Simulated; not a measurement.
System: BH, charge 0, multiplicity 1. 
Coordinates optimised at B3LYP-D3(BJ)/def2-TZVP:
```
B
H 1 1.2331
```

Basis-set convergence of Hartree-Fock and MP2 correlation energies (hartree) with the program. Cores are frozen in the correlated levels unless marked. No spin-orbit coupling. No relativistic terms.

The Hartree-Fock reference is unstable (checked in the largest basis), which strains HF and MP2. 

```csv
basis,functions,E(HF),"E(corr, MP2)"
aug-cc-pVDZ,32,-25.12643,-0.06238
aug-cc-pVTZ,69,-25.13020,-0.07439
aug-cc-pVQZ,126,-25.13136,-0.07864
```

Extrapolating the two largest sets (X = 3 and 4) as X^-3: E(corr) = (64·(-0.07864) - 27·(-0.07439))/37 = -0.0817 Eh, an estimate of the basis-set limit. The largest set recovers 96.2 % of it, the smallest 76.3 %.
